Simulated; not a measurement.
Pulling on the N1–H2 bond in NH2 (SMILES [NH2]) (multiplicity 2 held, fragments rigid). Energies count from the point at 1.028 Å.
Geometry at that point (charge 0, multiplicity 2):
```xyz
3

N     -0.0006     0.1419     0.0000
H     -0.8040    -0.5001     0.0000
H      0.8084    -0.4930     0.0000
```

```json
[
 {"level": "RO-HF/cc-pVDZ", "energy at R = 3.291 Å (eV)": "8.646", "minus FCI/cc-pVDZ": "4.781", "cost": "-"},
 {"level": "U-HF/cc-pVDZ", "energy at R = 3.291 Å (eV)": "2.749", "minus FCI/cc-pVDZ": "-1.116", "cost": "-"},
 {"level": "RO-MP2/cc-pVDZ", "energy at R = 3.291 Å (eV)": "5.722", "minus FCI/cc-pVDZ": "1.857", "cost": "-"},
 {"level": "U-MP2/cc-pVDZ", "energy at R = 3.291 Å (eV)": "3.836", "minus FCI/cc-pVDZ": "-0.029", "cost": "-"},
 {"level": "RO-SCS-MP2/cc-pVDZ", "energy at R = 3.291 Å (eV)": "5.170", "minus FCI/cc-pVDZ": "1.306", "cost": "-"},
 {"level": "U-SCS-MP2/cc-pVDZ", "energy at R = 3.291 Å (eV)": "3.889", "minus FCI/cc-pVDZ": "0.025", "cost": "-"},
 {"level": "U-CCSD/cc-pVDZ", "energy at R = 3.291 Å (eV)": "3.834", "minus FCI/cc-pVDZ": "-0.030", "cost": "-"},
 {"level": "U-CCSD(T)/cc-pVDZ", "energy at R = 3.291 Å (eV)": "3.865", "minus FCI/cc-pVDZ": "0.000", "cost": "-"},
 {"level": "CASSCF(3,3)/cc-pVDZ", "energy at R = 3.291 Å (eV)": "3.365", "minus FCI/cc-pVDZ": "-0.499", "cost": "-"},
 {"level": "SC-NEVPT2 on CASSCF(3,3)/cc-pVDZ", "energy at R = 3.291 Å (eV)": "3.859", "minus FCI/cc-pVDZ": "-0.006", "cost": "×1"},
 {"level": "FIC-NEVPT4(SD) on CASSCF(3,3)/cc-pVDZ", "energy at R = 3.291 Å (eV)": "3.830", "minus FCI/cc-pVDZ": "-0.035", "cost": "×2"},
 {"level": "FIC-MRCISD on CASSCF(3,3)/cc-pVDZ", "energy at R = 3.291 Å (eV)": "3.814", "minus FCI/cc-pVDZ": "-0.050", "cost": "-"},
 {"level": "FIC-MRCISD+Q on CASSCF(3,3)/cc-pVDZ", "energy at R = 3.291 Å (eV)": "3.844", "minus FCI/cc-pVDZ": "-0.021", "cost": "×2"},
 {"level": "FCI/cc-pVDZ", "energy at R = 3.291 Å (eV)": "3.864", "minus FCI/cc-pVDZ": "0.000", "cost": "-"}
]
```

 Full CI is exact for the correlated electrons in its own basis alone.

The rows run from 2.749 (U-HF/cc-pVDZ) to 8.646 eV (RO-HF/cc-pVDZ). In cc-pVDZ the value moves U-HF 2.749, U-MP2 3.836, U-CCSD 3.834, U-CCSD(T) 3.865, a shift of 1.116 from U-HF to U-CCSD(T).

Restricted levels (R-, RO-) in cc, def2 and unpolarised 6-31G sets keep to the state of the molecule at rest. U- levels take the lowest unrestricted solution at each point, which mixes spins at long bonds. Active spaces are followed from a long bond inwards. Full CI gives the lowest state of the spin. Curves can end on different states.

Cores are frozen in the correlated methods.

Doubts at one or more of the structures used: a restricted determinant that unrestricted orbitals would lower (RO-HF/cc-pVDZ, RO-MP2/cc-pVDZ, RO-SCS-MP2/cc-pVDZ); a spin-contaminated determinant (U-HF/cc-pVDZ, U-MP2/cc-pVDZ, U-SCS-MP2/cc-pVDZ, U-CCSD/cc-pVDZ, U-CCSD(T)/cc-pVDZ).

The values were computed with an electronic-structure code.

Costs are rough ratios of core time to SC-NEVPT2 on CASSCF(3,3)/cc-pVDZ (about 0.5 s over the structures, on one shared machine); a dash marks a level with no comparable run of its own.
